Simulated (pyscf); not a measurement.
A first-order saddle from PySCF, ωB97X-D3(BJ)/def2-SVP:

```xyz
15

Si     0.2091    -1.5753    -0.5557
O     -1.0947    -0.2518    -1.2151
C     -1.4189     0.8040    -0.4120
F     -1.8048     1.8429    -1.1888
F     -2.4759     0.4714     0.3434
O     -0.3653     1.1564     0.3551
Si    -0.2194     2.6013     1.2575
H     -0.0817    -2.7779    -1.3678
H      1.5930    -1.4622    -0.0220
H     -0.6079    -1.6880     0.6931
H     -1.5342     2.9141     1.8711
H      0.8106     2.2953     2.2759
H      0.2211     3.6959     0.3574
F      0.8658    -0.5929    -2.0852
H     -0.2018    -0.0995    -1.9385
```
Charge 0, spin multiplicity 1.

Surface: singlet, charge 0. Lowest wavenumbers (cm⁻¹): 712i, 40, 48, 59, 94.

Task: What reaction is this the transition state of?

Result: F–C(F)(O–SiH₃)–O–SiH₃ (SMILES FC(F)(O[SiH3])O[SiH3]) + HF (SMILES F) <-> F–SiH₃ (SMILES F[SiH3]) + HO–C(F)(F)–O–SiH₃ (SMILES OC(F)(F)O[SiH3]), a four-centre exchange read from left to right: O–Si, F–H broken and F–Si, H–O formed. At ωB97M-D3(BJ)/def2-TZVP it lies +87.9 kJ/mol from the left side and +136.3 kJ/mol from the right (each side as separated species at their lowest minima found). On the reactant side the descent ends in a complex, 21.9 kJ/mol under the separated species and 113.1 kJ/mol under the saddle at ωB97X-D3(BJ)/def2-TZVP. On the product side the descent ends in a complex (not fully relaxed), 19.9 kJ/mol under the separated species and 155.0 kJ/mol under the saddle at ωB97X-D3(BJ)/def2-TZVP. F–C(F)(O–SiH₃)–O–SiH₃ lies 147.4 kJ/mol over its isomer F–CH(F)–O–SiH₂–O–SiH₃ (electronic energy, ωB97M-D3(BJ)). One saddle was located; it need not be the lowest between these sides.
